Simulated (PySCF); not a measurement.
Lewis adducts of Al(F)3. Isolated molecules, 0 K electronic values unless said otherwise. One relaxed conformer stands for each flexible species; it need not be the lowest. Strings in code marks are SMILES. All members: neutral, multiplicity 1. Level: B3LYP-D3(BJ)/def2-TZVP // B3LYP-D3(BJ)/def2-SVP (PySCF), beside PBE-D3(BJ)/def2-TZVP // B3LYP-D3(BJ)/def2-SVP (PySCF) at the same geometries. B3LYP has the VWN-RPA correlation part, as in Gaussian.  Orbital energies are measured against the vacuum level.

```tsv
species	HOMO, PBE (eV)	HOMO, B3LYP-D3(BJ) (eV)
[Al(F)3(CH3OH)]	-8.40	-10.16
`CC#N`	-8.07	-9.19
[Al(F)3(CH3CN)]	-7.93	-9.68
[Al(F)3(N(CH3)3)]	-7.87	-9.17
`N`	-6.07	withheld
`CN(C)C`	-4.74	-5.89
```

Fit y = a + b·x, y being the HOMO at the first level, to the 5 complete rows by least squares, with x = the PBE value in eV. Give a, b and the rms residual, and predict the withheld value.

Means of the 5 rows: x̄ = -7.402, ȳ = -8.818 eV. Σ(x − x̄)² = 9.0263 and Σ(x − x̄)(y − ȳ) = 10.002, so b = 1.108 and a = ȳ − b·x̄ = -0.617 eV. The rms residual is 0.243 eV. At x = -6.07 the line gives -7.34 eV. The run for `N` gave -7.45 eV, so the line is off by 0.11 eV, within twice the rms residual.

Codes: PySCF.
